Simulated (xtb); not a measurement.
BCl3, charge +1, doublet, at a GFN2-xTB geometry of the parent state (a state made from the parent by changing its charge; the spin is typed, not shown lowest).

The xtb input:
```
$ xtb mol.xyz --gfn 0 --chrg 1 --uhf 1 --json

# file mol.xyz
4

B     -0.00012924     0.00017465    -0.01065182
Cl     0.02666439     1.72290836     0.02897049
Cl     1.47887022    -0.88426276    -0.03139692
Cl    -1.50549659    -0.83869697     0.00555932
```

**Question.** What partial charges in atom order does GFN0-xTB run with xtb give?

**Answer.** B1 0.25, Cl2 0.25, Cl3 0.25, Cl4 0.25

**Question.** What is the computed total energy (GFN0-xTB)?

**Answer.** -12.395604 Ha
